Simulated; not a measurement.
A nudged elastic band was laid between two geometries of HS2Si (4 atoms, charge 0, multiplicity 2).

Theory: UKS BHLYP-D4/def2-SVP.

| Item | Value |
| --- | --- |
| movable images | 5 |
| climbing image | yes |
| spring | 5.0 eV/Å² |
| optimiser | quadratic models (default) |
| start path | through a guess of the saddle point |
| force threshold | 0.03 eV/Å |
| iteration limit | 60 |
| end points | relaxed |

Image 0:

```xyz
4
Properties=species:S:1:pos:R:3
S -1.548 -0.483 1.064
Si 0.151 0.032 -0.017
S 0.074 0.382 -1.925
H 1.323 0.069 0.878
```

Image 6:

```xyz
4
Properties=species:S:1:pos:R:3
S -0.585 -0.317 1.102
Si 0.512 0.218 -0.652
S -0.404 0.383 -2.373
H 0.477 -0.283 1.923
```

Question: What changes between the two ends?

Answer: Bonds broken: Si2–H4. Bonds formed: S1–H4.

Question: What energy profile does the band end with?

Answer: The forces met the threshold. The highest image is number 3 of 0 to 6, 29.1 kcal/mol above the first end and 33.6 kcal/mol above the last; the last end lies 4.5 kcal/mol below the first. A vibrational analysis at the climbing image gives one clearly imaginary mode, 1625i cm⁻¹: a first-order saddle point.

```json
{"image": "0", "path coordinate (Å)": "0.00", "energy (kcal/mol)": "0.0", "Si2–H4 (Å)": "1.47", "S1–H4 (Å)": "2.93"}
{"image": "1", "path coordinate (Å)": "0.38", "energy (kcal/mol)": "3.4", "Si2–H4 (Å)": "1.48", "S1–H4 (Å)": "2.56"}
{"image": "2", "path coordinate (Å)": "0.76", "energy (kcal/mol)": "15.3", "Si2–H4 (Å)": "1.53", "S1–H4 (Å)": "2.11"}
{"image": "3", "path coordinate (Å)": "1.14", "energy (kcal/mol)": "29.1", "Si2–H4 (Å)": "1.65", "S1–H4 (Å)": "1.67"}
{"image": "4", "path coordinate (Å)": "1.52", "energy (kcal/mol)": "11.8", "Si2–H4 (Å)": "1.96", "S1–H4 (Å)": "1.38"}
{"image": "5", "path coordinate (Å)": "1.91", "energy (kcal/mol)": "-0.6", "Si2–H4 (Å)": "2.32", "S1–H4 (Å)": "1.34"}
{"image": "6", "path coordinate (Å)": "2.30", "energy (kcal/mol)": "-4.5", "Si2–H4 (Å)": "2.62", "S1–H4 (Å)": "1.34"}
```

Question: What is the geometry of the highest image?

Answer: 
```xyz
4
Properties=species:S:1:pos:R:3
S -0.924 -0.425 1.342
Si 0.141 0.087 -0.328
S 0.076 0.440 -2.229
H 0.707 -0.101 1.215
```

Question: What are the harmonic wavenumbers there?

Answer: 1625i, 205, 227, 515, 817, 1701 cm⁻¹.

The band took 6 iterations and roughly 90 core-seconds.

Time of the run: 87 s on 1 thread of Arm Neoverse V2, on a shared host, peak memory 0.16 GiB.
